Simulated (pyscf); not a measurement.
PySCF, gas phase, ωB97X-D3(BJ)/def2-SVP geometries.

Task: For O=CH–O–SiH₃ (SMILES O=CO[SiH3]) + H₂ (SMILES [H][H]) → O=CH–OH (SMILES O=CO) + SiH₄ (SMILES [SiH4]), a concerted two-bond exchange (singlet surface; O–Si, H–H broken, H–O, H–Si formed; the H goes to the carbonyl O, not to the O that loses Si), PBE/def2-TZVP gives ΔE‡ = 150.8 kJ/mol and ΔE = +45.6 kJ/mol (zero: the separated reactants). In which direction and how far do r²SCAN/def2-TZVP, B3LYP-D3(BJ)/def2-TZVP, ωB97M-D3(BJ)/def2-TZVP move these?

Result: r²SCAN: ΔE‡ = 163.6 kJ/mol, ΔE = +58.2 kJ/mol; B3LYP-D3(BJ): ΔE‡ = 178.9 kJ/mol, ΔE = +57.7 kJ/mol; ωB97M-D3(BJ): ΔE‡ = 180.8 kJ/mol, ΔE = +54.8 kJ/mol. PBE's barrier lies under all of them, by 12.8 to 30.0 kJ/mol. Its reaction energy lies under all of them, by 9.2 to 12.6 kJ/mol. Two saddles were located for this exchange; these barriers are for the one lower at ωB97X-D3(BJ)/def2-SVP, which need not be the lowest between these sides.
